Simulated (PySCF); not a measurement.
**SOF2 (thionyl fluoride): PBE0/STO-3G**

What is the vertical ionisation energy of SOF2 (thionyl fluoride) at PBE0/STO-3G? 

The calculation is run with PySCF 2.14.0.

13 further runs of the same task are left out: 4 that didn't finish, 9 set aside as unsound or not needed.

### Step 1. Starting point

SOF2 has 4 atoms, charge 0, and is taken as a singlet. SMILES: `O=S(F)F`. The shape is that of a PBE0-D4/def2-TZVP optimisation.

Bond lengths: O1–S2 1.419 Å, S2–F3 1.588 Å, S2–F4 1.588 Å. Angles: O1–S2–F3 106.5°, O1–S2–F4 106.4°, F3–S2–F4 93.0°.

### Step 2. A single-point energy at PBE0/STO-3G

File run.py:

```python
# O=S(F)F
from pyscf import gto, dft

mol = gto.M(
    atom=[
    ('O', (0.932400, 0.066600, -1.017800)),
    ('S', (-0.151300, -0.426200, -0.245700)),
    ('F', (-1.124400, 0.804200, 0.000400)),
    ('F', (0.343300, -0.444600, 1.263100)),
],
    verbose=3,
    basis='sto-3g',
    max_memory=1860,
)

ks = dft.RKS(mol, xc='pbe0')
ks.conv_tol = 1e-10
ks.grids.level = 5
ks.kernel()
if not ks.converged:
    ks = ks.newton().run(ks.mo_coeff, ks.mo_occ)

energy = ks.e_tot
print(f'total energy: {energy:.8f} hartree')
```

Command:

```
$ OMP_NUM_THREADS=1 python run.py
```

What it wrote:

```text
converged SCF energy = -664.168204370838
total energy: -664.16820437 hartree
```

It took 3 s on 1 thread of Arm Neoverse V2, shared host; peak memory 0.22 GiB.

### Step 3. The doublet cation at the same level

File job.py:

```python
from pyscf import gto, dft

molecule = gto.Mole()
molecule.atom = 'O 0.932400 0.066600 -1.017800; S -0.151300 -0.426200 -0.245700; F -1.124400 0.804200 0.000400; F 0.343300 -0.444600 1.263100'
molecule.charge = 1
molecule.spin = 1
molecule.verbose = 3
molecule.basis = 'sto-3g'
molecule.max_memory = 1860
molecule.build()

calc0 = dft.UKS(molecule)
calc0.xc = 'pbe0'
calc0.grids.level = 5
calc0.conv_tol = 1e-10
calc0.kernel()
if not calc0.converged:
    calc0 = calc0.newton().run(calc0.mo_coeff, calc0.mo_occ)

energy = calc0.e_tot
print('E(%s) = %.9f' % ('PBE0', energy))
```

Command:

```
$ OMP_NUM_THREADS=1 python job.py
```

What it wrote:

```text
WARN: HOMO -0.331849546742748 >= LUMO -0.33184954674275

converged SCF energy = -663.898904812552  <S^2> = 0.76122226  2S+1 = 2.011191
E(PBE0) = -663.898904813
```

It took 6 s on 1 thread of Arm Neoverse V2, shared host; peak memory 0.23 GiB.

### Step 4. Results

Level: PBE0/STO-3G.

```
                                          quantity          value
                        singlet SOF2: total energy  -664.16820 Eh
                       singlet SOF2: dipole moment         1.74 D
                         singlet SOF2: HOMO energy       -3.57 eV
                         singlet SOF2: LUMO energy        4.65 eV
                       singlet SOF2: HOMO–LUMO gap        8.22 eV
                      doublet cation: total energy  -663.89890 Eh
doublet cation: HOMO energy (highest over α and β)      -15.39 eV
 doublet cation: LUMO energy (lowest over α and β)      -11.04 eV
                              doublet cation: ⟨S²⟩          0.761
vertical ionisation energy (to the doublet cation)       7.328 eV
```

In words: The vertical ionisation energy comes to 7.33 eV (169 kcal/mol). −ε(HOMO) before ionisation, 3.57 eV, is 3.76 eV below this ionisation energy. In a minimal basis such a difference can be off by several eV, whatever the method. Mulliken charges (doublet cation) run from -0.11 on O1 to +1.15 on S2.
